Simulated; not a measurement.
Bulk modulus (GPa) of a set of cubic elemental solids other than molecular ones (27 solids), computed with HSE06 (PAW) and with PBE0 (PAW). The set holds measured phases with no doubt noted on the run or the magnetic state but for the caveats below. 1 more of the class have both values but aren't in it, for one of these reasons: built or high-temperature cells, doubts on the run or the magnetic state, unlike cells, values of zero, layered or molecular crystals. Solids without a value at one level (not run, failed, or a magnetic order lost), or held back for tests, aren't counted.

All rows, in order of the shift (worked out from unrounded values):

| solid | HSE06 | PBE0 | shift (%) |
|---|---|---|---|
| fcc Sr | 11.5 | 10.7 | -7.1 |
| bcc Ta | 198 | 185 | -6.6 |
| fcc Pt | 277 | 270 | -2.3 |
| fcc Ag | 86.5 | 85.7 | -1.0 |
| bcc Li | 13.4 | 13.3 | -0.3 |
| bcc K | 3.47 | 3.46 | -0.3 |
| bcc Rb | 2.70 | 2.70 | -0.1 |
| bcc Mo | 293 | 292 | -0.1 |
| fcc Ir | 397 | 397 | +0.1 |
| bcc W | 335 | 336 | +0.2 |
| diamond | 470 | 471 | +0.2 |
| bcc Na | 7.53 | 7.55 | +0.3 |
| grey tin (α-Sn) | 43.7 | 43.8 | +0.4 |
| fcc Pd | 175 | 176 | +0.6 |
| fcc Al | 82.6 | 83.2 | +0.8 |
| fcc Au | 146 | 148 | +1.0 |
| bcc Cs | 1.92 | 1.94 | +1.0 |
| diamond-structure Si | 98.3 | 99.4 | +1.1 |
| fcc Cu | 129 | 130 | +1.2 |
| fcc Rh | 291 | 294 | +1.3 |
| bcc V | 207 | 211 | +2.1 |
| bcc Fe | 166 | 170 | +2.1 |
| diamond-structure Ge | 72.5 | 74.1 | +2.2 |
| fcc Pb | 42.2 | 43.5 | +3.3 |
| fcc Ca | 17.3 | 17.9 | +3.8 |
| bcc Ba | 7.98 | 8.45 | +5.8 |
| bcc Nb | 180 | 197 | +9.5 |

The shift from HSE06 to PBE0 has a median of +0.6 %, and eight in ten lie between -1.5 % and +3.5 %; PBE0 is the larger in 19 and the smaller in 8 of 27. Each level is at its own cell, so the shift holds the change of volume too.

The program's runs of these crystals have no spin polarisation, but for bcc Fe. Meta-GGAs and exact exchange favour moments, which can bear on fcc Pd, bcc Fe, bcc V, fcc Pt, fcc Rh.

Density-functional runs with spin start from parallel moments for bcc Fe.

Spin–orbit coupling is left out, also for the solids with elements from indium on (bcc Ta, fcc Pt, bcc Ba, grey tin (α-Sn), bcc W, fcc Ir, bcc Cs, fcc Pb, fcc Au); its size isn't shown.

Exact exchange on metals is sensitive to the k mesh, and each bulk modulus comes from a fit to a few volumes. The largest shifts may owe much to this: bcc Nb (+9.5 %) and bcc Ta (-6.6 %) are alike in their bonding, and both cells grow slightly from HSE06 to PBE0, yet their shifts have opposite signs. The shifts of single metals, small ones too, are thus no sure effect of the functional.

Each level is taken at its own relaxed cell. The program's density-functional and Hartree–Fock values are scalar-relativistic unless marked +SOC, with PAW data made under PBE.
